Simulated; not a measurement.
Input file:

```yaml
crystal:
  periodic: [false, false, false]
  atoms:
    - {symbol: B, position_ang: [0.000000, 0.000000, -0.036394]}
    - {symbol: H, position_ang: [0.000000, 0.000000, -1.106394]}
    - {symbol: H, position_ang: [0.000000, 0.000000, 1.142787]}
basis:
  gaussian: {orbitals: aug-cc-pVTZ}
total_charge: 1
hamiltonian: {xc: {name: revPBE}}
```

```sh
$ dft run in.yaml --threads 1 --pin off --events-out ev --progress --plain --max-ram 2393MiB
```

Output:

```
363 factors; their error is unknown
mean field evaluation 1: about -696.2434 eV, gradient 1.6e1 eV
mean field evaluation 2: about -696.9800 eV, gradient 5.3e0 eV
mean field evaluation 4: about -697.0729 eV, gradient 4.6e-2 eV
mean field evaluation 8: about -697.0481 eV, gradient 1.1e-3 eV
mean field -697.04805575 eV, -25.6160435728 hartree, gradient 1.7e-5 eV, S^2 0.000000; 0 other end points of the search recorded, 0 dependent functions left out
reference -697.04808229 eV, -25.6160445480 hartree; 3, 3 occupied and 89, 89 virtual orbitals, 363 factors
Total energy: -697.04808229 eV, -25.6160445480 hartree
```

Ran on 1 thread of Arm Neoverse V2, shared host: 0.54 s wall, 0.09 GiB peak host memory.
